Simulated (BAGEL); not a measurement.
# C4H10O2 (1,3-butanediol): levels of theory compared

Wanted: a comparison of 3 runs (HF/STO-3G, HF/3-21G, HF/6-31G*) of C4H10O2 (1,3-butanediol). 

The calculation is run with BAGEL 1.2.2.

1 further run of the same task is left out (set aside as unsound or not needed).

### 1 Starting point

The species is C4H10O2 (16 atoms), meant as a singlet with charge 0. As SMILES, `CC(O)CCO`. The O3–H11 distance was set to 1.251 Å, away from the relaxed value.

Bond lengths: C1–C2 1.516 Å, C2–O3 1.420 Å, C2–C4 1.521 Å, C4–C5 1.517 Å, C5–O6 1.414 Å, C1–H7 1.091 Å, C1–H8 1.092 Å, C1–H9 1.096 Å, C2–H10 1.096 Å, C4–H12 1.095 Å, C4–H13 1.100 Å, C5–H14 1.094 Å, C5–H15 1.096 Å, O6–H16 0.960 Å. Some angles: C1–C2–O3 111.1°, C1–C2–C4 112.2°, O3–C2–C4 111.5°, C2–C4–C5 113.2°, C4–C5–O6 112.8°, C1–C2–H10 108.9°, O3–C2–H10 104.2°, C4–C2–H10 108.6°, C2–C1–H7 110.4°, C2–C1–H8 111.2°. A long bond or contact: O3–H11 1.251 Å.

### 2 The energy at HF/STO-3G (density fitting with cc-pvqz-jkfit) (run 1)

hf.json reads:

```json
{ "bagel": [

{
  "title": "molecule",
  "basis": "sto-3g",
  "df_basis": "cc-pvqz-jkfit",
  "angstrom": true,
  "geometry": [
    { "atom": "C", "xyz": [   -0.138591,   -0.649355,    1.968301 ] },
    { "atom": "C", "xyz": [    0.374769,   -0.786345,    0.548751 ] },
    { "atom": "O", "xyz": [   -0.343361,   -1.784365,   -0.161449 ] },
    { "atom": "C", "xyz": [    0.367479,    0.540475,   -0.195379 ] },
    { "atom": "C", "xyz": [    1.002669,    0.457115,   -1.569989 ] },
    { "atom": "O", "xyz": [    1.026559,    1.703005,   -2.237769 ] },
    { "atom": "H", "xyz": [   -0.132401,   -1.618275,    2.470531 ] },
    { "atom": "H", "xyz": [    0.475639,    0.045755,    2.545271 ] },
    { "atom": "H", "xyz": [   -1.165141,   -0.266535,    1.971281 ] },
    { "atom": "H", "xyz": [    1.402719,   -1.165275,    0.577711 ] },
    { "atom": "H", "xyz": [   -1.557830,   -1.489380,   -0.116170 ] },
    { "atom": "H", "xyz": [    0.895879,    1.296585,    0.394271 ] },
    { "atom": "H", "xyz": [   -0.672691,    0.885895,   -0.288159 ] },
    { "atom": "H", "xyz": [    2.048969,    0.154075,   -1.473939 ] },
    { "atom": "H", "xyz": [    0.498629,   -0.309175,   -2.170239 ] },
    { "atom": "H", "xyz": [    0.120739,    1.964645,   -2.419739 ] }
  ]
},
{ "title": "hf" },
{ "title": "print", "file": "orbitals.molden", "orbitals": true }

]}
```

The run is started by

```bash
$ BAGEL_NUM_THREADS=1 BAGEL hf.json > hf.out
```

The log of the run:

```text
* using 1 threads per process

  ===============================================================
  ===============================================================

  *** Geometry ***

  { "atom" : "C", "xyz" : [     -0.261899,     -1.227103,      3.719550 ] },
  { "atom" : "C", "xyz" : [      0.708211,     -1.485977,      1.036989 ] },
  { "atom" : "O", "xyz" : [     -0.648858,     -3.371961,     -0.305094 ] },
[... 12 lines of this table left out ...]
  { "atom" : "H", "xyz" : [      0.228164,      3.712641,     -4.572644 ] },

  Number of auxiliary basis functions:     1146

  Since a DF basis is specified, we compute 2- and 3-index integrals:
    o Being stored without compression. Storage requirement is 0.015 GB

  Number of basis functions:       40
  Number of electrons      :       50

    * METHOD: MOLECULE                             1.27

  *** RHF ***

  === Nuclear Repulsion ===
   254.8246809938

      * DIIS with orbital gradients will be used.

  === RHF iteration (sto-3g) ===
      0       -302.93829981          0.01601835           0.09
      1       -303.05800401          0.00459541           0.08
      2       -303.06754039          0.00080260           0.08
[... 8 lines of this table left out ...]
     11       -303.06805502          0.00000001           0.08
    * SCF iteration converged.

    * Permanent dipole moment:
           (    0.620936,    -0.157861,    -0.442682) a.u.

    * METHOD: HF                                   1.15

    * METHOD: PRINT                                0.00

  ===============================================================
```

Wall time 2.6 s (1 thread of Intel Xeon 6975P-C (Granite Rapids), shared host); peak memory 0.14 GiB.

### 3 A single-point energy at HF/3-21G (density fitting with cc-pvqz-jkfit) (run 2)

input.json reads:

```json
{ "bagel" : [

{
  "title" : "molecule",
  "basis" : "3-21g",
  "df_basis" : "cc-pvqz-jkfit",
  "angstrom" : true,
  "geometry" : [
    { "atom" : "C", "xyz" : [   -0.138591,   -0.649355,    1.968301 ] },
    { "atom" : "C", "xyz" : [    0.374769,   -0.786345,    0.548751 ] },
    { "atom" : "O", "xyz" : [   -0.343361,   -1.784365,   -0.161449 ] },
    { "atom" : "C", "xyz" : [    0.367479,    0.540475,   -0.195379 ] },
    { "atom" : "C", "xyz" : [    1.002669,    0.457115,   -1.569989 ] },
    { "atom" : "O", "xyz" : [    1.026559,    1.703005,   -2.237769 ] },
    { "atom" : "H", "xyz" : [   -0.132401,   -1.618275,    2.470531 ] },
    { "atom" : "H", "xyz" : [    0.475639,    0.045755,    2.545271 ] },
    { "atom" : "H", "xyz" : [   -1.165141,   -0.266535,    1.971281 ] },
    { "atom" : "H", "xyz" : [    1.402719,   -1.165275,    0.577711 ] },
    { "atom" : "H", "xyz" : [   -1.557830,   -1.489380,   -0.116170 ] },
    { "atom" : "H", "xyz" : [    0.895879,    1.296585,    0.394271 ] },
    { "atom" : "H", "xyz" : [   -0.672691,    0.885895,   -0.288159 ] },
    { "atom" : "H", "xyz" : [    2.048969,    0.154075,   -1.473939 ] },
    { "atom" : "H", "xyz" : [    0.498629,   -0.309175,   -2.170239 ] },
    { "atom" : "H", "xyz" : [    0.120739,    1.964645,   -2.419739 ] }
  ]
},
{
  "title" : "hf"
},
{
  "title" : "print",
  "file" : "orbitals.molden",
  "orbitals" : true
}

]}
```

The run is started by

```bash
$ BAGEL_NUM_THREADS=1 BAGEL input.json > input.out
```

The log of the run:

```text
* using 1 threads per process

  ===============================================================
  ===============================================================

  *** Geometry ***

  { "atom" : "C", "xyz" : [     -0.261899,     -1.227103,      3.719550 ] },
  { "atom" : "C", "xyz" : [      0.708211,     -1.485977,      1.036989 ] },
  { "atom" : "O", "xyz" : [     -0.648858,     -3.371961,     -0.305094 ] },
[... 12 lines of this table left out ...]
  { "atom" : "H", "xyz" : [      0.228164,      3.712641,     -4.572644 ] },

  Number of auxiliary basis functions:     1146

  Since a DF basis is specified, we compute 2- and 3-index integrals:
    o Being stored without compression. Storage requirement is 0.050 GB

  Number of basis functions:       74
  Number of electrons      :       50

    * METHOD: MOLECULE                             1.30

  *** RHF ***

  === Nuclear Repulsion ===
   254.8246809938

      * DIIS with orbital gradients will be used.

  === RHF iteration (3-21g) ===
      0       -305.05501089          0.02118130           0.18
      1       -305.20803370          0.01070361           0.17
      2       -305.25008242          0.00202357           0.16
[... 11 lines of this table left out ...]
     14       -305.25238717          0.00000001           0.16
    * SCF iteration converged.

    * Permanent dipole moment:
           (    0.901683,    -0.177857,    -0.636938) a.u.

    * METHOD: HF                                   2.79

    * METHOD: PRINT                                0.01

  ===============================================================
```

It took 4.5 s on 1 thread of Intel Xeon 6975P-C (Granite Rapids), shared host; peak memory 0.23 GiB.

### 4 The energy at HF/6-31G(d) (density fitting with cc-pvqz-jkfit, spherical functions) (run 3)

input.json reads:

```json
{ "bagel": [

{
  "title": "molecule",
  "basis": "6-31gs.json",
  "df_basis": "cc-pvqz-jkfit",
  "angstrom": true,
  "geometry": [
    { "atom": "C", "xyz": [   -0.138591,   -0.649355,    1.968301 ] },
    { "atom": "C", "xyz": [    0.374769,   -0.786345,    0.548751 ] },
    { "atom": "O", "xyz": [   -0.343361,   -1.784365,   -0.161449 ] },
    { "atom": "C", "xyz": [    0.367479,    0.540475,   -0.195379 ] },
    { "atom": "C", "xyz": [    1.002669,    0.457115,   -1.569989 ] },
    { "atom": "O", "xyz": [    1.026559,    1.703005,   -2.237769 ] },
    { "atom": "H", "xyz": [   -0.132401,   -1.618275,    2.470531 ] },
    { "atom": "H", "xyz": [    0.475639,    0.045755,    2.545271 ] },
    { "atom": "H", "xyz": [   -1.165141,   -0.266535,    1.971281 ] },
    { "atom": "H", "xyz": [    1.402719,   -1.165275,    0.577711 ] },
    { "atom": "H", "xyz": [   -1.557830,   -1.489380,   -0.116170 ] },
    { "atom": "H", "xyz": [    0.895879,    1.296585,    0.394271 ] },
    { "atom": "H", "xyz": [   -0.672691,    0.885895,   -0.288159 ] },
    { "atom": "H", "xyz": [    2.048969,    0.154075,   -1.473939 ] },
    { "atom": "H", "xyz": [    0.498629,   -0.309175,   -2.170239 ] },
    { "atom": "H", "xyz": [    0.120739,    1.964645,   -2.419739 ] }
  ]
},
{ "title": "hf" },
{ "title": "print", "file": "orbitals.molden", "orbitals": true }

]}
```

The basis set 6-31G* is read from a file made from the Basis Set Exchange's data (not shown).

The run is started by

```bash
$ BAGEL_NUM_THREADS=1 BAGEL input.json > input.out
```

The log of the run:

```text
* using 1 threads per process

  ===============================================================
  ===============================================================

  *** Geometry ***

  { "atom" : "C", "xyz" : [     -0.261899,     -1.227103,      3.719550 ] },
  { "atom" : "C", "xyz" : [      0.708211,     -1.485977,      1.036989 ] },
  { "atom" : "O", "xyz" : [     -0.648858,     -3.371961,     -0.305094 ] },
[... 12 lines of this table left out ...]
  { "atom" : "H", "xyz" : [      0.228164,      3.712641,     -4.572644 ] },

  Number of auxiliary basis functions:     1146

  Since a DF basis is specified, we compute 2- and 3-index integrals:
    o Being stored without compression. Storage requirement is 0.099 GB

  Number of basis functions:      104
  Number of electrons      :       50

    * METHOD: MOLECULE                             1.44

  *** RHF ***

  === Nuclear Repulsion ===
   254.8246809938

      * DIIS with orbital gradients will be used.

  === RHF iteration (6-31gs.json) ===
      0       -306.63482351          0.01873347           0.27
      1       -306.84906670          0.01063974           0.25
      2       -306.93646763          0.00209620           0.25
[... 11 lines of this table left out ...]
     14       -306.94061817          0.00000001           0.28
    * SCF iteration converged.

    * Permanent dipole moment:
           (    0.889272,    -0.177845,    -0.575398) a.u.

    * METHOD: HF                                   4.34

    * METHOD: PRINT                                0.01

  ===============================================================
```

Wall time 6 s (1 thread of Intel Xeon 6975P-C (Granite Rapids), shared host); peak memory 0.33 GiB.

### 5 Overview of the runs

```
run                                                                level  energy (Eh)  dipole moment (D)  HOMO energy (eV)  LUMO energy (eV)  wall time
  1                       HF/STO-3G (density fitting with cc-pvqz-jkfit)  -303.068055               1.98             -9.10             10.81      2.6 s
  2                        HF/3-21G (density fitting with cc-pvqz-jkfit)  -305.252387               2.84            -11.16              4.89      4.5 s
  3  HF/6-31G* (density fitting with cc-pvqz-jkfit, spherical functions)  -306.940618               2.73            -11.39              4.18        6 s
```

### 6 What came out

| quantity | value |
| --- | --- |
| run 3: total energy | -306.94062 Eh |
| run 3: dipole moment | 2.73 D |
| run 3: HOMO energy | -11.39 eV |
| run 3: LUMO energy | 4.18 eV |
| run 3: HOMO–LUMO gap | 15.57 eV |

In words: The dipole moment (its size) runs from 1.98 D (HF/STO-3G) to 2.84 D (HF/3-21G). The HOMO–LUMO gap runs from 15.57 eV (HF/6-31G*) to 19.91 eV (HF/STO-3G). In run 1 the basis is minimal, so the values are rough. All runs together took 13 s, the longest 6 s.
